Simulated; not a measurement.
How the surface energy of the (211) face of bcc Cs moves with the method

No measured value is used here.

```
level (code)     value (J/m²)
---------------  ------------
LDA             0.10
PBE             0.07
r²SCAN          0.08
```

Computed faces are unreconstructed. Each level is taken at its own relaxed cell. The program's density-functional and Hartree–Fock values are scalar-relativistic unless marked +SOC, with PAW data made under PBE.

The program is an electronic-structure code.
